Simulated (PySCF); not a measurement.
# SiNH4 (SMILES [NH][SiH3]): UCISD/STO-3G

What is the energy change on altering one bond length of SiNH4 at UCISD/STO-3G? 

Program for the calculation: PySCF 2.14.0.

8 further runs of the same task are left out: 8 set aside as unsound or not needed.

### Step 1. The system as given

SiNH4: 6 atoms, total charge 0, spin state doublet. SMILES: `[NH][SiH3]`. Geometry: relaxed at PBE0-D4/def2-TZVP.

Bond lengths: N1–Si2 1.753 Å, N1–H3 1.023 Å, Si2–H4 1.491 Å, Si2–H5 1.491 Å, Si2–H6 1.481 Å. Angles: N1–Si2–H4 110.8°, N1–Si2–H5 109.1°, N1–Si2–H6 109.3°, Si2–N1–H3 111.9°, H4–Si2–H5 108.6°, H4–Si2–H6 109.5°, H5–Si2–H6 109.5°.

### Step 2. A single-point energy at UCISD/STO-3G

Contents of calc.py:

```python
# [NH][SiH3]
from pyscf import gto, scf, ci

mol = gto.M(
    atom=[
    ('N', (0.592100, -0.835200, 0.909500)),
    ('Si', (-0.203700, 0.347600, -0.110000)),
    ('H', (0.922800, -1.640700, 0.372700)),
    ('H', (-1.310600, -0.282300, -0.885500)),
    ('H', (0.789500, 0.911800, -1.068900)),
    ('H', (-0.748100, 1.434800, 0.736200)),
],
    basis='sto-3g',
    verbose=4,
    max_memory=1860,
    spin=1,
)

mf = scf.UHF(mol)
mf.conv_tol = 1e-10
mf.kernel()
if not mf.converged:
    mf = mf.newton().run(mf.mo_coeff, mf.mo_occ)

cisd = ci.CISD(mf, frozen=6)
cisd.kernel()
e_tot = cisd.e_tot
print(f'total energy: {e_tot:.8f} hartree')
```

The run is started by

```
$ OMP_NUM_THREADS=1 python calc.py
```

Standard output:

```text
PySCF version 2.14.0

[INPUT] num. atoms = 6
[INPUT] num. electrons = 25
[INPUT] charge = 0
[INPUT] spin (= nelec alpha-beta = 2S) = 1
[INPUT] symmetry False subgroup None
[INPUT] Mole.unit = angstrom
[INPUT] Symbol           X                Y                Z      unit          X                Y                Z       unit  Magmom
[INPUT]  1 N      0.592100000000  -0.835200000000   0.909500000000 AA    1.118906838355  -1.578299259237   1.718705910292 Bohr   0.0
[INPUT]  2 Si    -0.203700000000   0.347600000000  -0.110000000000 AA   -0.384937211574   0.656868800899  -0.207869873702 Bohr   0.0
[INPUT]  3 H      0.922800000000  -1.640700000000   0.372700000000 AA    1.743839267749  -3.100473652574   0.704300926625 Bohr   0.0
[INPUT]  4 H     -1.310600000000  -0.282300000000  -0.885500000000 AA   -2.476675058855  -0.533469684965  -1.673352483302 Bohr   0.0
[INPUT]  5 H      0.789500000000   0.911800000000  -1.068900000000 AA    1.491938775344   1.723052280378  -2.019928254548 Bohr   0.0
[INPUT]  6 H     -0.748100000000   1.434800000000   0.736200000000 AA   -1.413704113787   2.711379043526   1.391216372905 Bohr   0.0

nuclear repulsion = 56.6744251402679
number of shells = 12
number of NR pGTOs = 54
number of NR cGTOs = 18
basis = sto-3g
ecp = {}

******** <class 'pyscf.scf.uhf.UHF'> ********
method = UHF
initial guess = minao
damping factor = 0
level_shift factor = 0
DIIS = <class 'pyscf.scf.diis.CDIIS'>
diis_start_cycle = 1
diis_space = 8
diis_damp = 0
SCF conv_tol = 1e-10
SCF conv_tol_grad = None
SCF max_cycles = 50
direct_scf = True
direct_scf_tol = 1e-13
number electrons alpha = 13  beta = 12
Set gradient conv threshold to 1e-05
init E= -341.106477308194
[... the frontier-level lines of each cycle are left out ...]

cycle= 1 E= -341.571922280481  delta_E= -0.465  |g|= 0.216  |ddm|= 1.91
cycle= 2 E= -341.620604410173  delta_E= -0.0487  |g|= 0.0649  |ddm|= 0.357
cycle= 3 E= -341.625243398561  delta_E= -0.00464  |g|= 0.0207  |ddm|= 0.117
cycle= 4 E= -341.625957224561  delta_E= -0.000714  |g|= 0.0066  |ddm|= 0.0515
cycle= 5 E= -341.62604818805  delta_E= -9.1e-05  |g|= 0.0027  |ddm|= 0.0223
cycle= 6 E= -341.626065545145  delta_E= -1.74e-05  |g|= 0.000629  |ddm|= 0.0124
cycle= 7 E= -341.626066579627  delta_E= -1.03e-06  |g|= 0.000172  |ddm|= 0.00345
cycle= 8 E= -341.626066642428  delta_E= -6.28e-08  |g|= 6.18e-05  |ddm|= 0.000772
cycle= 9 E= -341.626066653787  delta_E= -1.14e-08  |g|= 3.77e-05  |ddm|= 0.000227
cycle= 10 E= -341.626066662809  delta_E= -9.02e-09  |g|= 2.69e-05  |ddm|= 0.00022
cycle= 11 E= -341.626066670071  delta_E= -7.26e-09  |g|= 1.71e-05  |ddm|= 0.000265
cycle= 12 E= -341.626066673626  delta_E= -3.55e-09  |g|= 7.49e-06  |ddm|= 0.000251
cycle= 13 E= -341.626066674134  delta_E= -5.08e-10  |g|= 1.65e-06  |ddm|= 0.000114
cycle= 14 E= -341.626066674144  delta_E= -1.09e-11  |g|= 4.31e-07  |ddm|= 1.5e-05
Extra cycle  E= -341.626066674145  delta_E= -1.71e-13  |g|= 2.69e-07  |ddm|= 9.57e-07
converged SCF energy = -341.626066674145  <S^2> = 0.75882792  2S+1 = 2.0088085

******** <class 'pyscf.ci.ucisd.UCISD'> ********
CISD nocc = (np.int64(7), np.int64(6)), nmo = (12, 12)
frozen orbitals 6
max_cycle = 50
direct = 0
conv_tol = 1e-09
max_cycle = 50
max_space = 12
lindep = 0
nroots = 1
Init t2, MP2 energy = -0.0685345701731238
UCISD converged
E(UCISD) = -341.7209862337152  E_corr = -0.09491955957056347
total energy: -341.72098623 hartree
```

Run time: 0.62 s. Hardware: 1 thread of Intel Xeon Platinum 8375C at 2.90GHz (Ice Lake), shared host; peak memory 0.1 GiB.

### Step 3. The distorted shape

Contents of input.py:

```python
from pyscf import gto, ci

mol = gto.M(
    atom='''
N        1.920353      -0.079336       1.840081
Si       1.124553       1.103464       0.820581
H        2.251053      -0.884836       1.303281
H       -1.310600      -0.282300      -0.885500
H        2.117753       1.667664      -0.138319
H        0.580153       2.190664       1.666781
''',
    spin=1,
    basis='sto-3g',
    verbose=3,
    max_memory=1860,
)

myscf = mol.UHF()
myscf.conv_tol = 1e-10
myscf.kernel()
if not myscf.converged:
    myscf = myscf.newton().run(myscf.mo_coeff, myscf.mo_occ)

cisd = ci.CISD(myscf, frozen=6)
cisd.kernel()
etot = cisd.e_tot
print(f'total energy: {etot:.8f} hartree')
```

The run is started by

```
$ OMP_NUM_THREADS=1 python input.py
```

Standard output:

```text
converged SCF energy = -341.405863815195  <S^2> = 0.75025115  2S+1 = 2.0002511
E(UCISD) = -341.5615677991061  E_corr = -0.1557039839112249
total energy: -341.56156780 hartree
```

Wall time 0.87 s (1 thread of Intel Xeon Platinum 8375C at 2.90GHz (Ice Lake), shared host); peak memory 0.12 GiB.

### Step 4. What came out

Level: UCISD/STO-3G, 6 core orbitals frozen.

| quantity | value |
| --- | --- |
| first shape: total energy | -341.72099 Eh |
| first shape: dipole moment (Hartree–Fock density) | 1.58 D |
| first shape: HOMO energy (Hartree–Fock orbitals) (highest over α and β) | -8.28 eV |
| first shape: LUMO energy (Hartree–Fock orbitals) (lowest over α and β) | 8.35 eV |
| first shape: correlation energy (6 core orbitals frozen) | -94.9 mEh |
| first shape: ⟨S²⟩ of the reference determinant | 0.759 |
| distorted shape: total energy | -341.56157 Eh |
| distorted shape: dipole moment (Hartree–Fock density) | 2.27 D |
| distorted shape: HOMO energy (Hartree–Fock orbitals) (highest over α and β) | -6.49 eV |
| distorted shape: LUMO energy (Hartree–Fock orbitals) (lowest over α and β) | 4.57 eV |
| distorted shape: correlation energy (6 core orbitals frozen) | -155.7 mEh |
| distorted shape: ⟨S²⟩ of the reference determinant | 0.750 |
| energy change with the Si2–H4 bond stretched from 1.491 to 3.280 Å | 4.338 eV |

With the Si2–H4 bond stretched from 1.491 to 3.280 Å the energy rises by 4.34 eV (100 kcal/mol). The first shape isn't relaxed at this level, so the change isn't measured from a minimum. The minimal basis adds a large error of its own. Mulliken charges (first shape) of the mean-field density run from -0.42 on N1 to +0.76 on Si2; they depend strongly on the basis.
